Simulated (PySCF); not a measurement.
Gas-phase reaction: AlHCl₂ + ClO + AlCl₂ ⇌ AlCl₂OH + AlCl₃

Computed with PySCF (xtb for GFN2) and rigid-rotor harmonic-oscillator thermochemistry at 1 bar. † marks an energy on the PBE0/def2-TZVP geometry and frequencies; other levels use their own. 6-31G* has spherical d functions here. Open shells (unrestricted): ClO (multiplicity 2, electronic degeneracy 4), AlCl₂ (multiplicity 2); the rest are closed-shell singlets. GFN2 has no spin-polarisation term. Spin-orbit splitting is ignored; it lowers the true energy and changes the entropy of ClO. B3LYP is the form with VWN-RPA correlation. AlHCl₂, AlCl₂OH: computed as isolated molecules; such fragments, hydroxides, amides, oligomers or adducts are transient or little studied in the gas. The harmonic model lacks anharmonicity and excited electronic states, which grow with temperature; levels with a mode under 35 cm⁻¹ are left out. Warning, point group unlike the PBE0 one: AlCl₂OH (GFN2-xTB).

| level | ΔE electronic, kJ | ΔH°(298 K), kJ | ΔS°(298 K), J/K | ΔG°(1400 K), kJ |
|---|---|---|---|---|
| B3LYP/6-31G* | -775 | -758 | -169 | -530 |
| GFN2-xTB | -832 | -816 | -166 | -594 |
| M06-2X/def2-TZVP† | -841 | -824 | -168 | -597 |
| PBE0/def2-SVP† | -825 | -808 | -168 | -581 |
| r2SCAN/def2-TZVP† | -810 | -793 | -168 | -566 |
| LDA/def2-TZVP† | -833 | -815 | -168 | -589 |
| ωB97M-V/def2-TZVP† | -839 | -822 | -168 | -595 |
| ωB97X-V/def2-TZVP† | -829 | -812 | -168 | -586 |
ΔH° is lowest at M06-2X/def2-TZVP† and highest at B3LYP/6-31G*. No reference value is set beside these.
